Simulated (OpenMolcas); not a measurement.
**C5H12O (SMILES CCCOCC): CASPT2(8,8)/ANO-L-VDZP (RICD fitting, ipea shift 0.25 Eh, pt2 variant SS)**

We compute the energy of C5H12O. 

The results are computed with OpenMolcas 26.06.

## 1. Starting point

The species is C5H12O (18 atoms), meant as a singlet with charge 0. As SMILES, `CCCOCC`. Geometry: relaxed at GFN2-xTB. This is one conformer, not always the lowest.

Some bond lengths: C1–C2 1.522 Å, C2–C3 1.533 Å, C3–O4 1.407 Å, O4–C5 1.412 Å, C5–C6 1.521 Å, C1–H7 1.088 Å, C1–H8 1.088 Å, C1–H9 1.087 Å, C2–H10 1.092 Å, C2–H11 1.092 Å, C3–H12 1.102 Å, C3–H13 1.094 Å, C5–H14 1.100 Å, C5–H15 1.102 Å, C6–H16 1.087 Å, C6–H17 1.087 Å. Some angles: C1–C2–C3 111.1°, C2–C3–O4 114.3°, C3–O4–C5 115.1°, O4–C5–C6 108.2°, C1–C2–H10 109.4°, C1–C2–H11 110.0°, C3–C2–H10 109.8°, C3–C2–H11 108.4°, C2–C1–H7 110.5°, C2–C1–H8 110.5°.

## 2. A single-point energy at CASPT2(8,8)/ANO-L-VDZP (RICD fitting, ipea shift 0.25 Eh, pt2 variant SS)

File input.xyz:

```xyz
18

C     -1.728540    -0.850950     2.139160
C     -0.510910    -0.648530     1.248260
C     -0.925300    -0.207690    -0.159790
O      0.118360    -0.226690    -1.103010
C      1.083080     0.792580    -0.950590
C      2.000100     0.764740    -2.163730
H     -2.374500    -1.625700     1.732390
H     -2.303970     0.069480     2.214260
H     -1.422530    -1.147870     3.139430
H      0.143730     0.103400     1.693550
H      0.050610    -1.581090     1.166350
H     -1.377880     0.796030    -0.115330
H     -1.668440    -0.906510    -0.554730
H      1.671610     0.636620    -0.033970
H      0.581170     1.770940    -0.871670
H      1.420400     0.923260    -3.069460
H      2.754780     1.541950    -2.078750
H      2.488240    -0.203980    -2.232360
```

File step3.inp:

```
* C5H12O CASPT2
&GATEWAY
COORD=input.xyz
BASIS=ANO-L-VDZP
GROUP=NoSym
RICD
&SEWARD
&RASSCF
FILEORB=$CurrDir/step2.RasOrb
SPIN=1
NACTEL=8 0 0
INACTIVE=21
RAS2=8
ORBLISTING=Nothing
ORBAPPEAR=Compact
&CASPT2
IMAGINARY=0.2
```

Command:

```bash
$ export MOLCAS_MEM=1860
$ pymolcas step3.inp > step3.log
```

Output:

```text
--- Start Module: gateway ---

                                              &GATEWAY

                       available to each process: 1.9 GB of memory, 1 thread

++    Symmetry information:
      ---------------------

                    Character Table for C1

                             E
                    a        1  x, y, xy, Rz, z, xz, Ry, yz, Rx, I
--

++    Basis set information:
      ----------------------

      Basis set label: C.ANO-L...3S2P1D.

      Electronic valence basis set:
      ------------------
      Associated Effective Charge   6.000000 au
      Associated Actual Charge      6.000000 au
      Nuclear Model: Point charge

      Shell  nPrim  nBasis  Cartesian Spherical Contaminant
         s      14       3        X
         p       9       2        X
         d       4       1                 X

      Basis set label: O.ANO-L...3S2P1D.

      Electronic valence basis set:
      ------------------
      Associated Effective Charge   8.000000 au
      Associated Actual Charge      8.000000 au
      Nuclear Model: Point charge

      Shell  nPrim  nBasis  Cartesian Spherical Contaminant
         s      14       3        X
         p       9       2        X
         d       4       1                 X

      Basis set label: C.ANO-L...3S2P1D.

      Electronic valence basis set:
      ------------------
      Associated Effective Charge   6.000000 au
      Associated Actual Charge      6.000000 au
      Nuclear Model: Point charge

      Shell  nPrim  nBasis  Cartesian Spherical Contaminant
         s      14       3        X
         p       9       2        X
         d       4       1                 X

      Basis set label: H.ANO-L...2S1P.

      Electronic valence basis set:
      ------------------
      Associated Effective Charge   1.000000 au
      Associated Actual Charge      1.000000 au
      Nuclear Model: Point charge

      Shell  nPrim  nBasis  Cartesian Spherical Contaminant
         s       8       2        X
         p       4       1        X
--

++    Molecular structure info:
      -------------------------

                    ************************************************
                    **** Cartesian Coordinates / bohr, angstrom ****
                    ************************************************

     Center  Label                x              y              z                     x              y              z
        1      C1              -3.266467      -1.608062       4.042427             -1.728540      -0.850950       2.139160
        2      C2              -0.965480      -1.225544       2.358870             -0.510910      -0.648530       1.248260
        3      C3              -1.748564      -0.392477      -0.301959             -0.925300      -0.207690      -0.159790
[... 14 lines of this table left out ...]
       18      H18              4.702092      -0.385466      -4.218549              2.488240      -0.203980      -2.232360

                    *************************************************
                    **** InterNuclear Distances / bohr, angstrom ****
                    *************************************************

     Atom centers         bohr        angstrom
   17 H17       6 C6      2.053480        1.086655
   18 H18       6 C6      2.053993        1.086926
   16 H16       6 C6      2.054096        1.086981
[... 72 lines of this table left out ...]
   14 H14      11 H11     5.664971        2.997774
--

            Nuclear Potential Energy            253.03363666 au

--- Stop Module: gateway /rc=_RC_ALL_IS_WELL_ ---

--- Start Module: seward ---

                                              &SEWARD

                       available to each process: 1.9 GB of memory, 1 thread

               SEWARD will generate:
                  Multipole Moment integrals up to order  2
                  Kinetic Energy integrals
                  Nuclear Attraction integrals (point charge)
                  One-Electron Hamiltonian integrals
                  Velocity integrals
                  Orbital angular momentum around (  0.0188  -0.1082  -0.3279 )
                  Velocity quadrupole around (  0.0188  -0.1082  -0.3279 )
                  RI decomposed two-electron repulsion integrals stored Cholesky style
                   - acCD auxiliary basis
                   - CD Threshold:   1.00E-04

                   Integrals are discarded if absolute value <: 1.00E-14
                   Integral cutoff threshold is set to       <: 1.00E-16

            Nuclear Potential Energy            253.03363666 au

      Basis set specifications :
      Symmetry species         a
      Basis functions          144

--- Stop Module: seward /rc=_RC_ALL_IS_WELL_ ---
--- Module seward spent 5 seconds ---

--- Start Module: rasscf ---

                                              &RASSCF

                       available to each process: 1.9 GB of memory, 1 thread

      Header of the ONEINT file:
      --------------------------

      OrdInt status: non-squared

      Cartesian coordinates in angstrom:
      -----------------------------------------------------
      No.  Label        X            Y            Z
      -----------------------------------------------------
       1   C1        -1.72854000  -0.85095000   2.13916000
       2   C2        -0.51091000  -0.64853000   1.24826000
       3   C3        -0.92530000  -0.20769000  -0.15979000
[... 14 lines of this table left out ...]
      18   H18        2.48824000  -0.20398000  -2.23236000
      -----------------------------------------------------
      Nuclear repulsion energy =  253.03363666

[... 67 lines left out ...]
                                         RASSCF iterations: Energy and convergence statistics
[... 9 lines left out ...]
      Convergence after  5 iterations
[... 7 lines left out ...]
      Note: transformation to natural orbitals
[... 2 lines left out ...]
      printout of CI-coefficients larger than  0.05 for root  1
      energy=    -271.371052
      conf/sym  11111111     Coeff  Weight
[... 5 lines left out ...]
      Natural orbitals and occupation numbers for root  1
[... 3 lines left out ...]
      *                                                    Final results                                                     *
[... 2 lines left out ...]
++    Final optimization conditions:
[... 3 lines left out ...]
      RASSCF energy for state  1                   -271.37105200
[... 9 lines left out ...]
      Final state energy(ies):
[... 2 lines left out ...]
::    RASSCF root number  1 Total energy:   -271.37105200
      Von Neumann Entropy (Root   1) =  0.34902
[... 33 lines left out ...]
      Dipole Moment (debye):
[... 14 lines left out ...]
++    LoProp analysis:
      ----------------

++    Static properties:
      ------------------

      LoProp Charges per center

                   C1       C2       C3       O4       C5       C6       H7       H8       H9       H10
      Nuclear      6.0000   6.0000   6.0000   8.0000   6.0000   6.0000   1.0000   1.0000   1.0000   1.0000
      Electronic  -6.3341  -6.1878  -5.9648  -8.4251  -5.9625  -6.3307  -0.8930  -0.8943  -0.8838  -0.9069

      Total       -0.3341  -0.1878   0.0352  -0.4251   0.0375  -0.3307   0.1070   0.1057   0.1162   0.0931

                   H11      H12      H13      H14      H15      H16      H17      H18
      Nuclear      1.0000   1.0000   1.0000   1.0000   1.0000   1.0000   1.0000   1.0000
      Electronic  -0.8994  -0.9275  -0.8939  -0.9201  -0.9236  -0.8834  -0.8863  -0.8829

      Total        0.1006   0.0725   0.1061   0.0799   0.0764   0.1166   0.1137   0.1171
--

      Natural Bond Order analysis for root number:  1

++    Natural Bond Order analysis
      ---------------------------
      Based on LoProp computed density
      -------------------------------------------------------------------------------------
      Atom A       Atom B       Bond Order
      -------------------------------------------------------------------------------------
      NBO located      0.996 non-bonded electrons on atom C1
      NBO located      0.998 non-bonded electrons on atom C2
      NBO located      0.998 non-bonded electrons on atom C3
      NBO located      0.999 non-bonded electrons on atom O4
      NBO located      0.999 non-bonded electrons on atom C5
      NBO located      0.996 non-bonded electrons on atom C6
      The remaining   25.116 electrons are to be considered as diffuse
--

--

      Average orbitals are written to the RASORB file
      Natural orbitals for root   1 are written to the RASORB.1 file
      Spin density orbitals for root   1 are written to the SPDORB.1 file

--- Stop Module: rasscf /rc=_RC_ALL_IS_WELL_ ---
--- Module rasscf spent 6 seconds ---

--- Start Module: caspt2 ---

                                              &CASPT2

                       available to each process: 1.9 GB of memory, 1 thread

++    Wave function specifications:
      -----------------------------

      Number of closed shell electrons          30
      Number of electrons in active shells       8
      Max number of holes in RAS1 space          0
      Max number of electrons in RAS3 space      0
      Number of inactive orbitals               15
      Number of active orbitals                  8
      Number of secondary orbitals             115
      Spin quantum number                      0.0
      State symmetry                             1
      Number of CSFs                          1764
      Number of CASSCF root(s) available         1
      CASPT2 state passed to geometry opt.       1
      A file JOBMIX will be created
      This is a CASSCF or RASSCF reference function
--

++    Orbital specifications:
      -----------------------

      Symmetry species                           1
                                                 a
      Frozen orbitals                            6
      Inactive orbitals                         15
      Active orbitals                            8
      Secondary orbitals                       115
      Deleted orbitals                           0
      Number of basis functions                144
--

++    CASPT2 specifications:
      ----------------------

      Type of calculation                        SS-CASPT2
      Fock operator                              state-specific
      IPEA shift                                 0.25
      Real shift                                 0.00
      Imaginary shift                            0.20
      The input orbitals will be transformed to quasi-canonical
--

--------------------------------------------------------------------------------
 Estimated memory requirements:
  POLY3 :                   450746
  RHS:                     1926976
  SIGMA :                  3451600
  PRPCTL:                        0
 Available workspace:    232458501

++ CASPT2 computation for group   1

********************************************************************************
 Multi-State initialization phase begins for group   1
--------------------------------------------------------------------------------
********************************************************************************
 Compute H0 matrices for state    1
--------------------------------------------------------------------------------
--------------------------------------------------------------------------------
 H0 matrices have been computed.

********************************************************************************
  CASPT2 EQUATION SOLUTION
--------------------------------------------------------------------------------

  Total nr of CASPT2 parameters:
   Before reduction:     4000955
   After  reduction:     3998190

 Variance of |WF0>:       2.8394378910

 The contributions to the second order correlation energy in atomic units.
-----------------------------------------------------------------------------------------------------------------------------
  IT.      VJTU        VJTI        ATVX        AIVX        VJAI        BVAT        BJAT        BJAI        TOTAL       RNORM
-----------------------------------------------------------------------------------------------------------------------------
   1    -0.001295   -0.002483   -0.014879   -0.071670   -0.020499   -0.060553   -0.092734   -0.522011   -0.786124    0.034286
   2    -0.001378   -0.002695   -0.015332   -0.074013   -0.021026   -0.061104   -0.093635   -0.523348   -0.792531    0.006792
   3    -0.001378   -0.002707   -0.015350   -0.074064   -0.021015   -0.061094   -0.093542   -0.523245   -0.792396    0.001810
[... 4 lines of this table left out ...]
   8    -0.001380   -0.002715   -0.015339   -0.074008   -0.020997   -0.061066   -0.093499   -0.523173   -0.792177    0.000002
-----------------------------------------------------------------------------------------------------------------------------

  FINAL CASPT2 RESULT:

      Reference energy:        -271.3710520001
      E2 (Non-variational):      -0.7921773658
      Shift correction:          -0.0036760238
      E2 (Variational):          -0.7958533896
      Total energy:            -272.1669053897
      Residual norm:              0.0000004413
      Reference weight:           0.79537

      Contributions to the CASPT2 correlation energy
      Active & Virtual Only:         -0.0764047864
      One Inactive Excited:          -0.1688872472
      Two Inactive Excited:          -0.5468853322

++ Denominators, etc.
--------------------------------------------------------------------------------------------------------------
 Report on small energy denominators, large coefficients, and large energy contributions.
CASE  SYMM ACTIVE-MIX  NON-ACTIVE INDICES          DENOMINATOR     RHS VALUE       COEFFICIENT     CONTRIBUTION
--

   (Skipping property calculation,
    use PROP keyword to activate)
--

  Total CASPT2 energies:
::    CASPT2 Root  1     Total energy:   -272.16690539

  A NEW JOBIPH FILE NAMED 'JOBMIX' IS PREPARED.
********************************************************************************
--- Stop Module: caspt2 /rc=_RC_ALL_IS_WELL_ ---
--- Module caspt2 spent 13 seconds ---

.##################.
.# Happy landing! #.
.##################.

    Timing: Wall=26.57 User=24.20 System=2.28
```

Wall time 27 s (1 thread of Intel Xeon Platinum 8488C (Sapphire Rapids), shared host); peak memory 0.17 GiB.

## 3. Summary of results

Level: CASPT2(8,8)/ANO-L-VDZP (RICD fitting, ipea shift 0.25 Eh, pt2 variant SS), 6 core orbitals frozen.

| quantity | value |
| --- | --- |
| total energy | -272.16691 Eh |
| dipole moment (CASSCF density) | 1.41 D |
